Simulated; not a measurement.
## How the smallest direct gap on the k points sampled of BiOBr (P4/nmm, No. 129) moves with the method

No measured value is used here.

```csv
level (code),value (eV)
LDA,2.22
PBEsol+SOC,(withheld)
r²SCAN+SOC,2.35
B3LYP (VWN-RPA form),3.68
HSE06+SOC,(withheld)
PBE0,3.95
r²SCAN0,(withheld)
r²SCANh,3.34
G0W0@PBEsol,3.61 ± 0.007
```

### Question
Complete the blanks.

### Answer

- PBEsol+SOC, value (eV): 1.90
- HSE06+SOC, value (eV): 2.86
- r²SCAN0, value (eV): 4.22

Computed values are for a static lattice. Levels without +SOC have no spin–orbit coupling; where heavier elements are present it shifts gaps, mostly down, and can invert bands.  A ± on a computed value is a rough bar: the spread of its extrapolation, a floor set from checks against published values, or a statistical error. G0W0@PBEsol: filled d or f shells below the valence bands can shift G0W0 gaps through exchange with them, which wasn't tested here. Values are at the measured cell. Cutoffs and k meshes differ between the levels. The program's density-functional and Hartree–Fock values are scalar-relativistic unless marked +SOC, with PAW data made under PBE.
